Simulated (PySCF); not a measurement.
Geometries of 3 isomers of C8H6, from PySCF 2.14.0, PBE0-D3(BJ)/def2-SVP geometry optimisation, gas phase. One conformer each, no zero-point energy, no frequencies.

Question: Which is lowest in electronic energy at this level?
A.
```xyz
14
angstrom
C      2.249    2.029    1.678
C      1.446    1.344    1.080
C      0.500    0.536    0.376
C     -0.024    0.967   -0.855
C     -0.944    0.179   -1.539
C     -1.353   -1.044   -1.008
C     -0.838   -1.479    0.214
C      0.082   -0.698    0.904
H      2.960    2.637    2.206
H      0.301    1.925   -1.265
H     -1.345    0.523   -2.495
H     -2.076   -1.660   -1.547
H     -1.157   -2.436    0.632
H      0.489   -1.033    1.860
```
B.
```xyz
14
angstrom
C     -2.657    2.446   -0.158
C     -1.946    1.464   -0.188
C     -1.120    0.291   -0.234
C      0.122    0.310    0.242
C      1.342    0.331    0.704
C      2.569    0.679   -0.085
C     -1.672   -0.906   -0.805
C     -2.154   -1.906   -1.290
H     -3.282    3.318   -0.128
H      1.483    0.071    1.764
H      3.281   -0.162   -0.078
H      3.082    1.543    0.366
H      2.324    0.922   -1.127
H     -2.576   -2.796   -1.718
```
C.
```xyz
14
angstrom
C      3.353    1.821    2.858
C      2.602    1.661    1.914
C      1.755    1.481    0.850
C      1.005    1.324   -0.096
C      0.104    1.135   -1.228
C     -0.728   -0.064   -1.123
C     -1.412   -1.058   -1.028
C     -2.231   -2.253   -0.914
H      4.016    1.963    3.691
H     -0.540    2.028   -1.325
H      0.700    1.097   -2.158
H     -1.698   -3.046   -0.366
H     -2.496   -2.650   -1.906
H     -3.168   -2.044   -0.374
```

Answer: A. That is `C#Cc1ccccc1` (phenylacetylene), 89.3 kcal/mol below the next.

| SMILES | atoms numbered as above | E (Eh) | relative (kcal/mol) | relative (kJ/mol) | dipole (D) |
| --- | --- | --- | --- | --- | --- |
| C#Cc1ccccc1 | [CH:1]#[C:2][c:3]1[cH:4][cH:5][cH:6][cH:7][cH:8]1 | -307.81236 | 0.0 | 0.0 | 0.65 |
| C#CC#CCC#CC | [CH:1]#[C:2][C:3]#[C:4][CH2:5][C:6]#[C:7][CH3:8] | -307.67006 | 89.3 | 373.6 | 1.26 |
| C#CC(=C=CC)C#C | [CH:1]#[C:2][C:3](=[C:4]=[CH:5][CH3:6])[C:7]#[CH:8] | -307.66126 | 94.8 | 396.7 | 1.61 |

As drawn, the lowest has an aromatic ring, which the highest lacks; the highest has cumulated double bonds and a C=C bond outside aromatic rings, which the lowest lacks.

Run times: 3 timed runs behind this (PBE0-D3(BJ)/def2-SVP geometry optimisation; inputs of 14 atoms) needed 24 s to 1.9 min of wall time each, on one thread (processor not recorded).
